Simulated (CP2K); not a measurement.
# A workflow on C2H6B (SMILES [CH2]BC)

Wanted: a structure relaxation (GFN2-xTB), then a structure relaxation, then a band of images between two shapes (GFN2-xTB) of C2H6B. 

The results are computed with CP2K 2026.2.

1 further run of the same task is left out (it didn't finish).

## 1. The structure to begin with

C2H6B has 9 atoms, charge 0, and is taken as a doublet. As SMILES, `[CH2]BC`. The coordinates come from a PBE0-D4/def2-TZVP relaxation. This is one conformer, not always the lowest. The run starts from this shape.

Bond lengths: C1–B2 1.531 Å, B2–C3 1.561 Å, C1–H4 1.088 Å, C1–H5 1.087 Å, B2–H6 1.202 Å, C3–H7 1.092 Å, C3–H8 1.097 Å, C3–H9 1.097 Å. Some angles: C1–B2–C3 122.9°, C1–B2–H6 118.3°, C3–B2–H6 118.8°, B2–C1–H4 122.7°, B2–C1–H5 123.3°, B2–C3–H7 115.2°, B2–C3–H8 109.8°, B2–C3–H9 110.0°, H4–C1–H5 113.9°, H7–C3–H8 108.4°.

## 2. A structure relaxation at GFN2-xTB (run 1)

Input file molecule.xyz:

```xyz
9

C     -0.840100     0.743300    -1.023500
B      0.191800     0.540800     0.089100
C      0.525000    -0.860100     0.691800
H     -1.406600    -0.078400    -1.457800
H     -1.074500     1.714900    -1.450600
H      0.769100     1.506600     0.513000
H     -0.036500    -1.695300     0.267500
H      1.596100    -1.069200     0.576400
H      0.364200    -0.849200     1.777100
```

Input file job.inp:

```
&FORCE_EVAL
  METHOD Quickstep
  &DFT
    MULTIPLICITY 2
    LSD T
    &QS
      METHOD XTB
      EPS_DEFAULT 1.0E-10
      &XTB
        GFN_TYPE TBLITE
        &TBLITE
          METHOD GFN2
        &END TBLITE
        CHECK_ATOMIC_CHARGES F
      &END XTB
    &END QS
    &POISSON
      PERIODIC NONE
      POISSON_SOLVER ANALYTIC
    &END POISSON
    &SCF
      SCF_GUESS ATOMIC
      EPS_SCF 1.0E-06
      MAX_SCF 150
      ADDED_MOS 8
      &DIAGONALIZATION
        ALGORITHM STANDARD
      &END DIAGONALIZATION
      &MIXING
        METHOD DIRECT_P_MIXING
        ALPHA 0.4
      &END MIXING
    &END SCF
    &PRINT
      &MOMENTS
        PERIODIC F
        REFERENCE COM
        MAX_MOMENT 1
      &END MOMENTS
      &MULLIKEN OFF
      &END MULLIKEN
      &HIRSHFELD OFF
      &END HIRSHFELD
    &END PRINT
  &END DFT
  &SUBSYS
    &CELL
      ABC 11 11.4 11.2
      PERIODIC NONE
    &END CELL
    &TOPOLOGY
      COORD_FILE_NAME molecule.xyz
      COORD_FILE_FORMAT XYZ
      &CENTER_COORDINATES
      &END CENTER_COORDINATES
    &END TOPOLOGY
  &END SUBSYS
&END FORCE_EVAL

&MOTION
  &GEO_OPT
    OPTIMIZER BFGS
    MAX_ITER 100
    MAX_FORCE 4.5E-04
    RMS_FORCE 3.0E-04
  &END GEO_OPT
  &PRINT
    &TRAJECTORY
      &EACH
        GEO_OPT 1
      &END EACH
    &END TRAJECTORY
    &FORCES ON
      &EACH
        GEO_OPT 1
      &END EACH
    &END FORCES
    &RESTART OFF
    &END RESTART
    &RESTART_HISTORY OFF
    &END RESTART_HISTORY
  &END PRINT
&END MOTION

&GLOBAL
  PROJECT_NAME job
  RUN_TYPE GEO_OPT
  PRINT_LEVEL LOW
&END GLOBAL
```

Command:

```
$ OMP_NUM_THREADS=1 cp2k.psmp job.inp > job.out
```

Log:

```text
CP2K| version string:                                       CP2K version 2026.2
[...]
 GLOBAL| Method name                                                        CP2K
[...]
 GLOBAL| Run type                                                        GEO_OPT
[...]
                             - Atoms:                                          9
[...]
                             - Spherical basis functions:                     18
[...]
 Number of electrons:                                                          9
[...]
  *** SCF run converged in    15 steps ***
[...]
 ENERGY| Total FORCE_EVAL ( QS ) energy [hartree]             -8.486871337287482
[...]
 OPT| Step number                                                              0
[...]
 OPT| Total energy [hartree]                                       -8.4868713373
[...]
 OPT| Step number                                                              7
[...]
 OPT| Total energy [hartree]                                       -8.4876433646
[...]
 OPT| Step number                                                              8
[...]
 OPT| Total energy [hartree]                                       -8.4876444846
[...]
 ***                    GEOMETRY OPTIMIZATION COMPLETED                      ***
[...]
  *** SCF run converged in     2 steps ***
[...]
  Fermi energy:                                                -0.36338557412631
[...]
 TB_DIPOLE| Moment [Debye]         -0.27130653      -0.06086802      -0.27369627
 TB_DIPOLE| Derivative [a.u.]       0.00000000       0.00000000       0.00000000
 ENERGY| Total FORCE_EVAL ( QS ) energy [hartree]             -8.487644484636080
[...]
```

Wall time 0.58 s (1 thread of Arm Neoverse V1, shared host).

Steps, from the record of the run:

```csv
step,energy from the first frame kept (eV),largest force (eV/Å)
1,0.0000,0.3108
2,-0.0030,0.0552
3,-0.0035,0.0427
4,-0.0040,0.0436
5,-0.0045,0.0437
6,-0.0047,0.0236
7,-0.0048,0.0128
8,-0.0048,0.0064
9,-0.0048,0.0064
```

After the run. Bond lengths: C1–B2 1.520 Å, B2–C3 1.577 Å, C1–H4 1.080 Å, C1–H5 1.080 Å, B2–H6 1.174 Å, C3–H7 1.087 Å, C3–H8 1.090 Å, C3–H9 1.090 Å. Some angles: C1–B2–C3 120.7°, C1–B2–H6 119.7°, C3–B2–H6 119.6°, B2–C1–H4 123.3°, B2–C1–H5 123.6°, B2–C3–H7 114.2°, B2–C3–H8 110.7°, B2–C3–H9 110.8°, H4–C1–H5 113.2°, H7–C3–H8 107.7°.

## 3. A geometry optimisation at GFN2-xTB (run 2)

Input file molecule.xyz:

```xyz
9

C     -0.905986     1.447983     0.650871
B      0.191800     0.540800     0.089100
C      0.525000    -0.860100     0.691800
H     -1.517191     1.171226     1.507938
H     -1.146141     2.422704     0.234206
H      0.821340     0.928756    -0.859007
H     -0.036500    -1.695300     0.267500
H      1.596100    -1.069200     0.576400
H      0.364200    -0.849200     1.777100
```

Input file job.inp:

```
&FORCE_EVAL
 METHOD QUICKSTEP
 &DFT
  MULTIPLICITY 2
  UNRESTRICTED_KOHN_SHAM T
  &QS
   METHOD XTB
   EPS_DEFAULT 1.0E-10
   &XTB
    GFN_TYPE TBLITE
    &TBLITE
     METHOD GFN2
    &END TBLITE
    CHECK_ATOMIC_CHARGES F
   &END XTB
  &END QS
  &POISSON
   PERIODIC NONE
   POISSON_SOLVER ANALYTIC
  &END POISSON
  &SCF
   SCF_GUESS ATOMIC
   EPS_SCF 1.0E-06
   MAX_SCF 150
   ADDED_MOS 8
   &DIAGONALIZATION
    ALGORITHM STANDARD
   &END DIAGONALIZATION
   &MIXING
    METHOD DIRECT_P_MIXING
    ALPHA 0.4
   &END MIXING
  &END SCF
  &PRINT
   &MOMENTS
    PERIODIC F
    REFERENCE COM
    MAX_MOMENT 1
   &END MOMENTS
   &MULLIKEN OFF
   &END MULLIKEN
   &HIRSHFELD OFF
   &END HIRSHFELD
  &END PRINT
 &END DFT
 &SUBSYS
  &CELL
   ABC 11.1 12.1 10.6
   PERIODIC NONE
  &END CELL
  &TOPOLOGY
   COORD_FILE_NAME molecule.xyz
   COORD_FILE_FORMAT XYZ
   &CENTER_COORDINATES
   &END CENTER_COORDINATES
  &END TOPOLOGY
 &END SUBSYS
&END FORCE_EVAL

&MOTION
 &GEO_OPT
  OPTIMIZER BFGS
  MAX_ITER 100
  MAX_FORCE 4.5E-04
  RMS_FORCE 3.0E-04
 &END GEO_OPT
 &PRINT
  &TRAJECTORY
   &EACH
    GEO_OPT 1
   &END EACH
  &END TRAJECTORY
  &FORCES ON
   &EACH
    GEO_OPT 1
   &END EACH
  &END FORCES
  &RESTART OFF
  &END RESTART
  &RESTART_HISTORY OFF
  &END RESTART_HISTORY
 &END PRINT
&END MOTION

&GLOBAL
 PROJECT job
 RUN_TYPE GEO_OPT
 PRINT_LEVEL LOW
&END GLOBAL
```

Command:

```
$ OMP_NUM_THREADS=1 cp2k.psmp -i job.inp > job.out 2>&1
```

Log:

```text
CP2K| version string:                                       CP2K version 2026.2
[...]
 GLOBAL| Method name                                                        CP2K
[...]
 GLOBAL| Run type                                                        GEO_OPT
[...]
                             - Atoms:                                          9
[...]
                             - Spherical basis functions:                     18
[...]
 Number of electrons:                                                          9
[...]
  *** SCF run converged in    15 steps ***
[...]
 ENERGY| Total FORCE_EVAL ( QS ) energy [hartree]             -8.485283073120822
[...]
 OPT| Step number                                                              0
[...]
 OPT| Total energy [hartree]                                       -8.4852830731
[...]
 OPT| Step number                                                             20
[...]
 OPT| Total energy [hartree]                                       -8.4878660635
[...]
 OPT| Step number                                                             21
[...]
 OPT| Total energy [hartree]                                       -8.4878664701
[...]
 ***                    GEOMETRY OPTIMIZATION COMPLETED                      ***
[...]
  *** SCF run converged in     2 steps ***
[...]
  Fermi energy:                                                -0.35409325787042
[...]
 TB_DIPOLE| Moment [Debye]         -0.28975728       0.06760995       0.17180563
 TB_DIPOLE| Derivative [a.u.]       0.00000000       0.00000000       0.00000000
 ENERGY| Total FORCE_EVAL ( QS ) energy [hartree]             -8.487866470079535
[...]
```

Run time: 1.1 s. Hardware: 1 thread of Arm Neoverse V1, shared host.

The path in brief:

```csv
step,energy from the first frame kept (eV),largest force (eV/Å)
1,0.0000,0.3065
2,-0.0089,0.1189
3,-0.0134,0.1064
4,-0.0158,0.1103
5,-0.0172,0.0606
6,-0.0176,0.0215
7,-0.0179,0.0280
8,-0.0181,0.0494
9,-0.0186,0.0582
10,-0.0190,0.0478
11,-0.0196,0.0347
12,-0.0203,0.0480
13,-0.0212,0.0803
14,-0.0225,0.0972
15,-0.0240,0.0769
16,-0.0255,0.0624
17,-0.0264,0.0358
18,-0.0267,0.0360
19,-0.0265,0.0905
20,-0.0268,0.0119
21,-0.0268,0.0052
22,-0.0268,0.0052
```

After the run. Bond lengths: C1–B2 1.511 Å, B2–C3 1.581 Å, C1–H4 1.080 Å, C1–H5 1.080 Å, B2–H6 1.175 Å, C3–H7 1.091 Å, C3–H8 1.088 Å, C3–H9 1.087 Å. Some angles: C1–B2–C3 120.5°, C1–B2–H6 120.1°, C3–B2–H6 119.4°, B2–C1–H4 123.3°, B2–C1–H5 123.6°, B2–C3–H7 107.9°, B2–C3–H8 113.0°, B2–C3–H9 114.2°, H4–C1–H5 113.1°, H7–C3–H8 106.1°.

## 4. A band of images between two shapes at GFN2-xTB (band type D-NEB, end cart set, images 5, spring 0.02 Eh/bohr^2) (run 3)

Input file start.xyz:

```xyz
9

C      4.651971     6.373455     4.600258
B      5.683903     6.211237     5.704920
C      6.007561     4.787761     6.300762
H      4.097885     5.546376     4.180990
H      4.397823     7.323876     4.155043
H      6.246169     7.155353     6.118954
H      5.432398     3.977922     5.858524
H      7.064081     4.549117     6.177518
H      5.831991     4.770301     7.376472
```

Input file end.xyz:

```xyz
9

C      4.702782     7.074288     5.662120
B      5.747132     6.170808     5.048166
C      6.154158     4.817422     5.755890
H      3.984758     6.737854     6.395466
H      4.602541     8.122078     5.421520
H      6.244545     6.457638     4.023528
H      5.632130     4.003601     5.249518
H      7.215242     4.594954     5.668286
H      5.882276     4.765909     6.807298
```

Input file qs.inp:

```
&FORCE_EVAL
 METHOD Quickstep
 &DFT
  MULTIPLICITY 2
  LSD T
  &QS
   METHOD XTB
   EPS_DEFAULT 1.0E-10
   &XTB
    GFN_TYPE TBLITE
    &TBLITE
     METHOD GFN2
    &END TBLITE
    CHECK_ATOMIC_CHARGES F
   &END XTB
  &END QS
  &POISSON
   PERIODIC NONE
   POISSON_SOLVER ANALYTIC
  &END POISSON
  &SCF
   SCF_GUESS ATOMIC
   EPS_SCF 1.0E-06
   MAX_SCF 150
   ADDED_MOS 8
   &DIAGONALIZATION
    ALGORITHM STANDARD
   &END DIAGONALIZATION
   &MIXING
    METHOD DIRECT_P_MIXING
    ALPHA 0.4
   &END MIXING
  &END SCF
  &PRINT
   &MULLIKEN OFF
   &END MULLIKEN
   &HIRSHFELD OFF
   &END HIRSHFELD
  &END PRINT
 &END DFT
 &SUBSYS
  &CELL
   ABC 11.2 12.1 11.4
   PERIODIC NONE
  &END CELL
  &TOPOLOGY
   COORD_FILE_NAME start.xyz
   COORD_FILE_FORMAT XYZ
  &END TOPOLOGY
 &END SUBSYS
&END FORCE_EVAL

&MOTION
 &BAND
  BAND_TYPE D-NEB
  NUMBER_OF_REPLICA 5
  K_SPRING 0.02
  ROTATE_FRAMES T
  ALIGN_FRAMES T
  &CONVERGENCE_CONTROL
   MAX_FORCE 0.001
   RMS_FORCE 0.0007
   MAX_DR 0.005
   RMS_DR 0.003
  &END CONVERGENCE_CONTROL
  &OPTIMIZE_BAND
   OPT_TYPE DIIS
   &DIIS
    MAX_STEPS 60
    N_DIIS 3
    NO_LS T
    STEPSIZE 1.0
    MAX_STEPSIZE 2.0
   &END DIIS
  &END OPTIMIZE_BAND
  &REPLICA
   COORD_FILE_NAME start.xyz
  &END REPLICA
  &REPLICA
   COORD_FILE_NAME end.xyz
  &END REPLICA
  &PROGRAM_RUN_INFO
   INITIAL_CONFIGURATION_INFO T
  &END PROGRAM_RUN_INFO
  &CONVERGENCE_INFO ON
  &END CONVERGENCE_INFO
 &END BAND
 &PRINT
  &RESTART OFF
  &END RESTART
  &RESTART_HISTORY OFF
  &END RESTART_HISTORY
 &END PRINT
&END MOTION

&GLOBAL
 PROJECT_NAME qs
 RUN_TYPE BAND
 PRINT_LEVEL LOW
&END GLOBAL
```

Command:

```
$ OMP_NUM_THREADS=1 cp2k.psmp -i qs.inp -o qs.out
```

Log:

```text
CP2K| version string:                                       CP2K version 2026.2
 CP2K| Input file name                                                    qs.inp

[... 406 lines left out ...]
 BAND TOTAL ENERGY [au]        =                              -42.43763216260744
[... 271 lines left out ...]
 BAND TOTAL ENERGY [au]        =                              -42.43778417309940
[... 271 lines left out ...]
 BAND TOTAL ENERGY [au]        =                              -42.43785520175837
[... 232 lines left out ...]
 dump_neb_final: Done!
[... 14 lines left out ...]
 -------------------------------------------------------------------------------
```

It took 14 s on 1 thread of Arm Neoverse V1, shared host.

The iterations ended before the threshold was met.

## 5. Outcome

| quantity | value |
| --- | --- |
| run 1, GFN2-xTB: total energy at the end | -8.48764 Eh |
| run 1, GFN2-xTB: dipole moment (from atomic charges alone) | 0.39 D |
| run 2, GFN2-xTB: total energy at the end | -8.48787 Eh |
| run 2, GFN2-xTB: dipole moment (from atomic charges alone) | 0.34 D |
| run 3, GFN2-xTB | no result (not converged) |

The dipole (run 1, GFN2-xTB) comes from point charges on the atoms alone, without atomic dipoles, so it is partial. The optimisation (run 1, GFN2-xTB) took 8 steps and changed the energy by -0.021 eV. The dipole (run 2, GFN2-xTB) comes from point charges on the atoms alone, without atomic dipoles, so it is partial. The optimisation (run 2, GFN2-xTB) took 21 steps and changed the energy by -0.070 eV. 1 of the 3 runs did not end normally.
